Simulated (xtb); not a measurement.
xtb input:

```bash
xtb mol.xyz --gfn 2 --ohess tight --chrg -1 --uhf 1
```
mol.xyz:
```
2

Cl     0.62525373    -0.02866242    -0.00801312
H     -0.62748955    -0.03325904     0.02963534
```

Problem. Predict the final energy.

Solution. -5.19620 Eh (GFN2-xTB). This is the energy of the HCl radical anion (doublet) after optimisation, during which the Cl–H distance stretches far beyond its starting value and beyond a normal covalent bond length.
